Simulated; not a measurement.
Bulk modulus B0 (GPa) of 24 elemental solids other than molecular ones, computed with PBE (plane waves, PAW) and with B3LYP (VWN-RPA form) (PAW). The set holds measured phases with no doubt noted on the run or the magnetic state but for the caveats below. 1 more of the class have both values but aren't in it, for one of these reasons: built or high-temperature cells, doubts on the run or the magnetic state, unlike cells, values of zero, layered or molecular crystals. Solids without a value at one level (not run, failed, or a magnetic order lost), or held back for tests, aren't counted.

All rows, in order of the shift (worked out from unrounded values):

```json
[
 {"solid": "fcc Ag", "PBE": "91.5", "B3LYP (VWN-RPA form)": "71.7", "shift (%)": "-22"},
 {"solid": "fcc Cu", "PBE": "141", "B3LYP (VWN-RPA form)": "111", "shift (%)": "-21"},
 {"solid": "fcc Au", "PBE": "139", "B3LYP (VWN-RPA form)": "111", "shift (%)": "-21"},
 {"solid": "fcc Pd", "PBE": "168", "B3LYP (VWN-RPA form)": "144", "shift (%)": "-14.5"},
 {"solid": "fcc Sr", "PBE": "11.6", "B3LYP (VWN-RPA form)": "10.0", "shift (%)": "-13.8"},
 {"solid": "fcc Al", "PBE": "76.9", "B3LYP (VWN-RPA form)": "67.5", "shift (%)": "-12.3"},
 {"solid": "fcc Ni", "PBE": "197", "B3LYP (VWN-RPA form)": "175", "shift (%)": "-11.2"},
 {"solid": "fcc Pb", "PBE": "39.2", "B3LYP (VWN-RPA form)": "34.9", "shift (%)": "-11.0"},
 {"solid": "bcc Cs", "PBE": "1.96", "B3LYP (VWN-RPA form)": "1.77", "shift (%)": "-9.6"},
 {"solid": "bcc Rb", "PBE": "2.78", "B3LYP (VWN-RPA form)": "2.53", "shift (%)": "-9.3"},
 {"solid": "bcc K", "PBE": "3.58", "B3LYP (VWN-RPA form)": "3.32", "shift (%)": "-7.2"},
 {"solid": "bcc Na", "PBE": "7.77", "B3LYP (VWN-RPA form)": "7.45", "shift (%)": "-4.1"},
 {"solid": "fcc Rh", "PBE": "257", "B3LYP (VWN-RPA form)": "246", "shift (%)": "-4.0"},
 {"solid": "fcc Ir", "PBE": "347", "B3LYP (VWN-RPA form)": "340", "shift (%)": "-2.3"},
 {"solid": "diamond-structure Ge", "PBE": "59.0", "B3LYP (VWN-RPA form)": "58.0", "shift (%)": "-1.6"},
 {"solid": "bcc Li", "PBE": "13.9", "B3LYP (VWN-RPA form)": "13.7", "shift (%)": "-1.3"},
 {"solid": "fcc Ca", "PBE": "17.4", "B3LYP (VWN-RPA form)": "17.2", "shift (%)": "-1.1"},
 {"solid": "diamond-structure Si", "PBE": "88.7", "B3LYP (VWN-RPA form)": "89.5", "shift (%)": "+0.9"},
 {"solid": "bcc W", "PBE": "303", "B3LYP (VWN-RPA form)": "308", "shift (%)": "+1.8"},
 {"solid": "bcc Mo", "PBE": "259", "B3LYP (VWN-RPA form)": "264", "shift (%)": "+2.0"},
 {"solid": "diamond", "PBE": "433", "B3LYP (VWN-RPA form)": "444", "shift (%)": "+2.4"},
 {"solid": "grey tin (α-Sn)", "PBE": "35.1", "B3LYP (VWN-RPA form)": "36.4", "shift (%)": "+3.9"},
 {"solid": "bcc Ta", "PBE": "194", "B3LYP (VWN-RPA form)": "203", "shift (%)": "+4.6"},
 {"solid": "bcc V", "PBE": "182", "B3LYP (VWN-RPA form)": "202", "shift (%)": "+10.8"}
]
```

The shift from PBE to B3LYP (VWN-RPA form) has a median of -4.1 %, and eight in ten lie between -18.8 % and +3.4 %; B3LYP (VWN-RPA form) is the larger in 7 of 24. Each level is at its own cell, so the shift holds the change of volume too.

The program's runs of these crystals have no spin polarisation, but for fcc Ni. Meta-GGA and hybrid levels favour moments, which can bear on fcc Pd, bcc V, fcc Rh, fcc Ni.

Density-functional runs with spin start from parallel moments for fcc Ni.

Spin–orbit coupling is left out, also for the solids with elements from indium on (bcc Ta, grey tin (α-Sn), bcc W, fcc Ir, bcc Cs, fcc Pb, fcc Au); its size isn't shown.

Each level is taken at its own relaxed cell. Caveats: the cell is over a tenth larger in volume than the published one, though the structure is held fcc, as B3LYP binds these metals too weakly (B3LYP (VWN-RPA form): fcc Ag, fcc Pb, fcc Au); the gap of the solid is closed in the PBE run (diamond-structure Ge). The program's density-functional and Hartree–Fock values are scalar-relativistic unless marked +SOC, with PAW data made under PBE.
